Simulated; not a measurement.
# Worked example: vertical ionisation energy of C3H8O2 (SMILES COCCO)

The species is C3H8O2 (13 atoms), meant as a singlet with charge 0. SMILES: `COCCO`. Geometry: relaxed at PBE0-D4/def2-TZVP. This is one conformer, not always the lowest.

```xyz
13

C     1.8599    0.3011    0.5414
O     0.4714    0.1656    0.6673
C    -0.1297   -0.4019   -0.4712
C    -1.6213   -0.3668   -0.2574
O    -2.0940    0.9495   -0.1062
H     2.3471   -0.6739    0.4039
H     2.2327    0.7552    1.4597
H     2.1250    0.9440   -0.3090
H     0.1351    0.1793   -1.3673
H     0.2137   -1.4376   -0.6178
H    -2.1262   -0.7950   -1.1264
H    -1.8731   -0.9816    0.6183
H    -1.5406    1.3620    0.5647
```

Both states at this one shape; open shells run unrestricted unless said. 1 Eh = 27.2114 eV.

```
                              level  program  singlet C3H8O2 (Eh)  doublet [C3H8O2]+ (Eh)
                           HF/3-21G  unnamed          -266.467856             -266.136798
 B3LYP/6-31G* (spherical functions)  unnamed          -269.545680             -269.193292
MP2/cc-pVDZ, 5 core orbitals frozen  unnamed          -268.778874             -268.399262
```

Q: Work out the vertical ionisation energy at each level.

A: 
1. HF/3-21G: -266.136798 − (-266.467856) = 0.331058 Eh = 9.01 eV.
2. B3LYP/6-31G* (spherical functions): -269.193292 − (-269.545680) = 0.352388 Eh = 9.59 eV.
3. MP2/cc-pVDZ: -268.399262 − (-268.778874) = 0.379612 Eh = 10.33 eV.

No measured value is set beside it here; the levels span 9.01 to 10.33 eV. Hartree–Fock favours the state with fewer electron pairs, since it lacks pair correlation.

Run times: 6 timed runs behind this (inputs of 13 atoms) needed 0.72 to 26 s of wall time each (median 6.2 s), on one thread of Arm Neoverse V2. Launch command of the longest: `dft run run.yaml --threads 1 --pin off --max-ram 2610MiB --events-out events.jsonl --progress --plain --runs-dir runs`. The hosts were shared, and the program was a development build.
